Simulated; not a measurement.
Structure relaxation of MgCu3

Level of theory: DFT PBE, scalar-relativistic, plane waves, PAW. Cutoff 420 eV, Γ-centred k mesh, Gaussian smearing, no spin polarisation in the final step.

The start puts MgCu3 on the Li3N structure type (P6/mmm, No. 191), with Mg in place of N, Cu in place of Li, at a guessed volume.

```
CELL_PARAMETERS angstrom
3.86510 0.00000 0.00000
-1.93255 3.34728 0.00000
0.00000 0.00000 4.07921
ATOMIC_POSITIONS crystal
Mg 0.00000 0.00000 0.00000
Cu 0.00000 0.00000 0.50000
Cu 0.33333 0.66667 0.00000
Cu 0.66667 0.33333 0.00000
```

Steps on the 6×6×4 mesh (4 atoms). 9 of 10 steps are shown, and the free energy counts from the last. Trial steps that were taken back and renewals of the plane-wave basis can be among the rows.

```tsv
step	ΔF (meV/atom)	V (Å³/atom)	P (GPa)
1	760.8	13.19	48.53
2	391.8	14.80	28.25
3	142.8	16.85	12.25
4	63.2	18.92	0.56
5	63.0	19.03	-0.01
6	24.4	19.03	4.26
7	7.3	19.87	2.15
8	0.5	20.81	0.29
10	0.0	20.97	-0.06
```

A final relaxation ran on a 12×12×10 mesh. The relaxed crystal, P6/mmm (No. 191):

```cif
data_structure
_symmetry_space_group_name_H-M 'P6/mmm'
_symmetry_Int_Tables_number 191
_cell_length_a 4.4324
_cell_length_b 4.4324
_cell_length_c 4.9339
_cell_angle_alpha 90.000
_cell_angle_beta 90.000
_cell_angle_gamma 120.000
_cell_volume 83.95
loop_
_atom_site_label
_atom_site_type_symbol
_atom_site_symmetry_multiplicity
_atom_site_Wyckoff_symbol
_atom_site_fract_x
_atom_site_fract_y
_atom_site_fract_z
_atom_site_occupancy
Mg1 Mg 1 a 0.00000 0.00000 0.00000 1
Cu1 Cu 1 b 0.00000 0.00000 0.50000 1
Cu2 Cu 2 c 0.33333 0.66667 0.00000 1
```

- Volume per atom: 20.99 Å³
- Density: 4.25 g/cm³
- Energy over the elements: 0.79 eV/atom
- Gap on the 12×12×10 mesh: 0 eV (a metal)

Energies over the elements count from the elements' standard structures at the same level, with no empirical corrections.

The final run used a 12×12×10 mesh on its 4-atom cell and 0.10 eV smearing. For metals, differences of a few meV/atom aren't resolved.

A structure relaxed within its symmetry needn't be a true minimum.

Cost: 3 runs of about 2.3 core-minutes in all, on Arm Neoverse V2 (shared hosts).